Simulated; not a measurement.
Born–Oppenheimer molecular dynamics of CHLiN (4 atoms, charge 0, multiplicity 2). It starts from a relaxed structure.

Level of theory: UKS BLYP/def2-SVP.

```json
{
 "ensemble": "NVT, Nosé–Hoover chain",
 "time step": "1 fs",
 "steps asked": "150",
 "set temperature": "2000 K",
 "thermostat": "time constant 1 fs, chain length 1",
 "seed": "709421"
}
```

First frame:

```xyz
4
Properties=species:S:1:pos:R:3
Li -2.121 0.469 -0.274
N -0.374 0.097 0.062
C 0.770 -0.136 0.358
H 1.725 -0.429 -0.146
```

(1) What does the run give?

(2) What happens to the structure?

(3) How do temperature and energy run in time?

Results:

(1) All steps were run.

```
steps done                                               : 150
time covered                                             : 150 fs
mean temperature over the second half                    : 2012 K
spread of the potential energy over the second half      : 84.6 meV per atom
mean potential energy of the second half above the start : 176.2 meV per atom
```

The conserved energy wandered by up to 14.6 meV per atom (net 2.9 meV per atom), which is poor conservation. A run of 0.15 ps of so small a system gives no equilibrium averages.

(2) The same pairs are bonded in the first frame and the last. Pairs count as bonded within 1.25 times the sum of covalent radii (0.12 Å more for H–H). The details hang on the random start.

(3) 
```
time (fs)  T (K)  potential energy less start (eV)  conserved less start (meV/atom)
      0.0   2000                             0.000                             0.00
      5.0   1488                             0.183                             0.17
     10.0   1099                             0.360                             2.04
     15.0   1642                             0.175                             1.66
     20.0   2109                             0.437                             4.66
     25.0   1833                             0.439                             1.98
     30.0   2075                             1.227                             4.80
     35.0   1420                             1.162                             6.62
     40.0   1340                             0.435                             4.23
     45.0   1729                             0.257                             4.50
     50.0   2331                             0.602                             5.58
     55.0   2421                             0.549                             2.80
     60.0   1403                             0.619                             3.77
     65.0    925                             0.415                             2.27
     70.0   1362                             0.809                             5.15
     75.0   2347                             1.308                             8.76
     80.0   3298                             1.177                             5.79
     85.0   1479                             0.757                            -3.08
     90.0    943                             0.831                            -1.31
     95.0    775                             0.641                            -0.77
    100.0   1391                             1.150                             6.79
    105.0   1623                             0.661                             0.60
    110.0   1335                             0.637                             2.20
    115.0   1990                             1.048                             7.08
    120.0   1923                             0.346                             1.53
    125.0   1521                             0.257                             2.25
    130.0   1533                             0.519                             4.27
    135.0    720                             1.035                             9.32
    140.0   1161                             0.673                             3.12
    145.0   2164                             0.132                             2.15
    150.0   3534                             0.111                             2.88
```

The run took 4.4 min on 1 thread of Arm Neoverse V2, on a shared host, peak memory 0.11 GiB.
